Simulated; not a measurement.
Species: C₄H₆, SMILES `C#CCC` (charge 0, multiplicity 1).

Task: Give a relaxed geometry from B3LYP-D3(BJ)/def2-TZVP.

Result: the end point of this relaxation (outside a Z-matrix the atoms follow the SMILES, hydrogens last).
Bonds (Å): C1–C2 1.200, C1–H5 1.062, C2–C3 1.458, C3–C4 1.534, C3–H6 1.094, C3–H7 1.094, C4–H8 1.090, C4–H9 1.090, C4–H10 1.091. Bond angles (°): C2–C1–H5 179.6, C1–C2–C3 178.7, C2–C3–C4 112.9, C2–C3–H6 108.9, C2–C3–H7 109.0, C4–C3–H6 109.8, C4–C3–H7 109.8, H6–C3–H7 106.3, C3–C4–H8 110.7, C3–C4–H9 110.7, C3–C4–H10 110.3, H8–C4–H9 108.0, H8–C4–H10 108.5, H9–C4–H10 108.5.
